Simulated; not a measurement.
H2Si, SMILES `[SiH2]` (charge 0, multiplicity 1).

Cartesian coordinates (Å):
SMILES: [SiH2]
```xyz
3

Si    -0.0030     0.7116     0.0000
H     -1.0885    -0.3604     0.0000
H      1.0915    -0.3511     0.0000
```
Charge 0, spin multiplicity 1.

Frozen-core energies in cc-pVTZ from the program at a geometry from PBE0-D3(BJ)/def2-TZVP; the HF reference has <S^2> = 0.00 and the T1 diagnostic is 0.014.

| level | energy (Ha) |
|---|---|
| HF | -290.03016 |
| MP2 | -290.13953 |
| CCSD | -290.16698 |

Problem. Estimate the energies of CCSD(T), CCSDT and CCSDT(Q), and give each level's difference from CCSDT(Q).

Solution. 
| level | energy (Ha) | difference from CCSDT(Q) (mHa) |
|---|---|---|
| MP2 | -290.13953 | 32.08 |
| CCSD | -290.16698 | 4.63 |
| CCSD(T) | -290.17069 | 0.92 |
| CCSDT | -290.17146 | 0.15 |
| CCSDT(Q) | -290.17161 | 0.00 |
